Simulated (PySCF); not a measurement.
The group X on ethyl-X is varied. Isolated molecules, 0 K electronic values unless said otherwise. One relaxed conformer stands for each flexible species; it need not be the lowest. Strings in code marks are SMILES.

These are B3LYP-D3(BJ)/def2-TZVP (PySCF) values and carry that method's errors. B3LYP has the VWN-RPA correlation part, as in Gaussian. Delta-SCF ions had no search for a lower state. 

| species | vertical ionisation energy (Delta-SCF) (eV) | S1 oscillator strength |
|---|---|---|
| X = H | 12.25 | 0.000 |
| X = ethyl (`CCCC` (C–C–C–C torsion 180°)) | 11.18 | 0.000 |
| X = isopropyl | 10.77 | 0.008 |
| X = chloro (`CCCl`) | 10.93 | 0.001 |
| X = methoxy (`CCOC` (C–C–O–C torsion 73°)) | 9.67 | 0.023 |
| X = dimethylamino | 8.00 | 0.021 |
| X = borono (`C(C)B(O)O`) | 10.91 | 0.032 |
| X = methylsulfinyl (`CC[S@](C)=O` (C–C–S–O torsion 44°)) | 8.74 | 0.004 |
| X = selanyl (`CC[SeH]` (C–C–Se–H torsion 63°)) | 8.85 | 0.001 |
| X = carbamoyl (`CCC(N)=O` (C–C–C–O torsion 25°)) | 9.64 | 0.001 |
| X = isocyano (`CC[N+]#[C-]`) | 11.21 | 0.000 |
| X = cyclopropyl (`CCC1CC1` (C–C–C–C torsion 155°)) | 9.96 | 0.017 |
